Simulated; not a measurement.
Input:

```yaml
crystal:
  periodic: [false, false, false]
  atoms:
    - { symbol: B, position_ang: [0.0, 0.0, 0.0] }
    - { symbol: H, position_ang: [0.0, 0.0, 1.19] }
    - { symbol: F, position_ang: [1.1431, 0.0, -0.66] }
    - { symbol: "N", position_ang: [-1.3423, 0.0, -0.775] }
    - { symbol: H, position_ang: [-2.0112, -0.8164, -0.6764] }
    - { symbol: H, position_ang: [-1.5914, 0.8164, -1.4036] }
basis:
  gaussian: { orbitals: "6-31G*" }
hamiltonian:
  xc: pbe0
  dispersion: d4
relax:
  f_tol: 0.02
  max_steps: 40
output:
  orbitals: {}
```

Launched with:

```bash
$ dft run input.yaml --threads 1 --pin off --max-ram 2048MiB --backend cpu --events-out ev --progress --plain --runs-dir out
```

Hardware: 1 thread of Intel(R) Xeon(R) Platinum 8488C (Sapphire Rapids), on a shared host.

Problem. Roughly how long does this run take, and how much memory?

Solution. 7.6 s, with a peak of 0.14 GiB, for 7 ionic steps.
